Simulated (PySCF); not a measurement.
C4H4FN.
Atom-mapped SMILES: `[F:1]/[CH:2]=[CH:3]/[C:4]1=[N:5][CH2:6]1` (hydrogens: H7 on C2; H8 on C3; H9, H10 on C6)

Theory: PySCF, PBE0-D3(BJ)/def2-SVP geometry optimisation, gas phase.

Some entries are withheld. Bonds in one row agree within 0.01 Å.

| coordinate | value |
| --- | --- |
| F1–C2 | ? |
| C2=C3 | ? |
| C3–C4 | ? |
| C4=N5 | ? |
| N5–C6 | 1.512 Å |
| C4–C6 | 1.447 Å |
| C2–H7 | 1.095 Å |
| C3–H8 | 1.093 Å |
| C6–H9, C6–H10 | 1.098 Å |
| F1–C2–C3 | ? |
| C2–C3–C4 | ? |
| C3–C4–N5 | 141.8° |
| C3–C4–C6 | ? |
| N5–C4–C6 | 67.5° |
| C4–N5–C6 | 62.2° |
| C4–C6–N5 | 50.3° |

**Question.** Estimate the withheld lengths and angles.

**Answer.** 
- F1–C2 = 1.316 Å, drawn single (vinyl fluorine to vinylic C–F carbon); 0.02 Å above the sum of covalent radii, 1.30 Å.
- C2=C3 = 1.338 Å, drawn double (vinylic C–F carbon to alkene CH carbon); 0.12 Å below the sum of covalent radii, 1.46 Å.
- C3–C4 = 1.432 Å, drawn single (alkene CH carbon to C=N carbon); 0.03 Å below the sum of covalent radii, 1.46 Å.
- C4=N5 = 1.259 Å, drawn double (C=N carbon to C=N nitrogen); 0.18 Å below the sum of covalent radii, 1.44 Å.
- F1–C2–C3 = 122.4°, at the vinylic C–F carbon; the outer atoms are 2.326 Å apart.
- C2–C3–C4 = 119.7°, at the alkene CH carbon; the outer atoms are 2.396 Å apart.
- C3–C4–C6 = 150.7°, at the C=N carbon; the outer atoms are 2.786 Å apart.

Radii are Cordero's, carbon taken as 0.76, 0.73 or 0.69 Å for four, three, and two or fewer neighbours.

Whether it is a minimum is left open (no frequencies). One conformer, not necessarily the lowest (C2–C3–C4–N5 180°).

Timing: the PBE0-D3(BJ)/def2-SVP geometry optimisation behind this (10 atoms in its input) took 28 s of wall time on one thread of Arm Neoverse V1, with a peak memory of 0.42 GiB. The host was shared with other jobs, which can slow a run.
